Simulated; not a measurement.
```xyz
10

C     0.5441   -0.9212   -1.5767
C     0.4708   -0.4966   -0.3275
F     0.6264   -1.3366    0.7042
O     0.2977    0.7647    0.0517
C    -0.6070    0.9845    1.1290
H     0.3847   -0.2236   -2.3840
H     0.7900   -1.9510   -1.7849
H    -0.6689    2.0638    1.2494
H    -0.2418    0.5315    2.0516
H    -1.5960    0.5843    0.8872
```

Charge 0, multiplicity 1.

Task: List the PBE/def2-TZVPP orbital energies in eV (the Gaussian-basis code of the program). (Best estimate.)

Result: The calculation gave: Occupied: -660.57, -511.50, -272.32, -270.51, -268.52, -31.12, -27.11, -19.36, -17.45, -14.82, -13.68, -12.28, -12.21, -10.93, -10.66, -10.23, -9.49, -8.77, -7.69, -5.70. Lowest empty: -0.24, 0.72, 1.21, 1.89, 2.14, 2.37, 2.63, 3.24.
